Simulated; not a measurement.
Diatomic LiCl, closed-shell singlet (the spin of the measured ground state).

```json
[
 {"level": "SVWN5/def2-TZVPP", "bond energy D_e (kcal/mol)": "120.30"},
 {"level": "PBE/def2-TZVPP", "bond energy D_e (kcal/mol)": "109.12"},
 {"level": "B97M-V/def2-TZVPP", "bond energy D_e (kcal/mol)": "113.66"},
 {"level": "B3LYP/def2-TZVPP", "bond energy D_e (kcal/mol)": "108.70"},
 {"level": "PBE0/def2-TZVPP", "bond energy D_e (kcal/mol)": "107.99"},
 {"level": "BHLYP/def2-TZVPP", "bond energy D_e (kcal/mol)": "106.62"},
 {"level": "CAM-B3LYP/def2-TZVPP", "bond energy D_e (kcal/mol)": "109.76"},
 {"level": "wB97X-V/def2-TZVPP", "bond energy D_e (kcal/mol)": "110.48"},
 {"level": "wB97M-V/def2-TZVPP", "bond energy D_e (kcal/mol)": "113.63"},
 {"level": "B2PLYP/def2-TZVPP", "bond energy D_e (kcal/mol)": "109.03"},
 {"level": "CCSD/def2-TZVPP", "bond energy D_e (kcal/mol)": "105.10"},
 {"level": "CCSD/def2-QZVPP", "bond energy D_e (kcal/mol)": "109.52"},
 {"level": "CCSD(T)/def2-TZVPP", "bond energy D_e (kcal/mol)": "106.64"},
 {"level": "CCSD(T)/def2-QZVPP", "bond energy D_e (kcal/mol)": "111.54"}
]
```

The rows run from 105.10 (CCSD/def2-TZVPP) to 120.30 kcal/mol (SVWN5/def2-TZVPP). From def2-TZVPP to def2-QZVPP CCSD(T) changes by 4.90. The 10 functionals in def2-TZVPP without D3 or D4 span 13.68, from BHLYP to SVWN5.

D_e counts from the fitted minimum to each atom's lowest state at the same level, without counterpoise. The singlet is restricted.

Correlated levels freeze the inner cores; with def2 sets outer-core shells near the valence are correlated too.

Run with an electronic-structure code. Each number belongs to the level named beside it.
